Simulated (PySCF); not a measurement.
## Cl4: a base run and its variants

Base input, run as `OMP_NUM_THREADS=1 python input.py` with PySCF 2.14:

```python
from pyscf import gto, scf, mp

mol = gto.M(
    atom='Cl 0 0 0; Cl 2.2605 0 0; Cl -1.1303 1.9577 0; Cl -1.1302 -1.9577 0',
    basis='sbkjc',
    ecp={'Cl': 'sbkjc'},
    charge=0,
    spin=0,
    symmetry=True,
    verbose=4,
)
mf = scf.RHF(mol)
mf.kernel()
mp.MP2(mf).kernel()
mf.dip_moment()
print('orbital energies (hartree):', mf.mo_energy[..., max(0, mol.nelec[1]-3):mol.nelec[0]+3].round(4))
```

Base result: E(SCF) = -58.436262 Eh, 8 cycles, E(MP2) − E(SCF) = -0.20426 Eh, μ(SCF) = 0.00 D. 

It ran on Arm Neoverse N1 (1 thread, shared host) in 1.5 s, peak memory 0.12 GiB.

Each row names what differs from the base; energies in brackets are changes from the base.

| change | result |
| --- | --- |
| geometry: coordinates × 1 → coordinates × 1.25 | E(SCF) = -58.379720 Eh (+1.5386 eV), 10 cycles, E(MP2) − E(SCF) = -0.25568 Eh, μ(SCF) = 0.00 D |
| geometry: coordinates × 1 → coordinates × 0.93 | E(SCF) = -58.387895 Eh (+1.3161 eV), 8 cycles, E(MP2) − E(SCF) = -0.19137 Eh, μ(SCF) = 0.00 D |
| initial guess: minao → 1e | E(SCF) = -58.436262 Eh (+0.0000 eV), 14 cycles, E(MP2) − E(SCF) = -0.20426 Eh, μ(SCF) = 0.00 D |
| step after the SCF: mp2 → polarizability | E(SCF) = -58.436262 Eh (+0.0000 eV), 8 cycles, μ(SCF) = 0.00 D, α(xx, yy, zz) = 140.7, 140.7, 3.5 bohr³ |
| electric field along z (a.u.): none → 0.05; point-group symmetry: on → off | E(SCF) = -58.440634 Eh (-0.1190 eV), 11 cycles, E(MP2) − E(SCF) = -0.20434 Eh, μ(SCF) = 0.45 D |
| basis set: sbkjc → cc-pvtz-f13; core potential: on → off [unsound on purpose] | stops with BasisNotFoundError (cc-pvtz-f13) |
| geometry: coordinates × 1 → coordinates × 1.12 | E(SCF) = -58.430780 Eh (+0.1492 eV), 9 cycles, E(MP2) − E(SCF) = -0.22724 Eh, μ(SCF) = 0.00 D |
| basis set: sbkjc → sto-3g; core potential: on → off | E(SCF) = -1818.041025 Eh, 7 cycles, E(MP2) − E(SCF) = -0.09532 Eh, μ(SCF) = 0.00 D |
| spin (2S): 0 → 1 [unsound on purpose] [runs as restricted open-shell] | stops with RuntimeError (Electron number 28 and spin 1 are not consistent) |

Question: Order these changes by how far they move the SCF energy from the base, largest first: (1) electric field along z (a.u.): none → 0.05; point-group symmetry: on → off; (2) geometry: coordinates × 1 → coordinates × 0.93; (3) geometry: coordinates × 1 → coordinates × 1.12; (4) geometry: coordinates × 1 → coordinates × 1.25.

Answer: (4) +1.5386 eV, (2) +1.3161 eV, (3) +0.1492 eV, (1) -0.1190 eV.
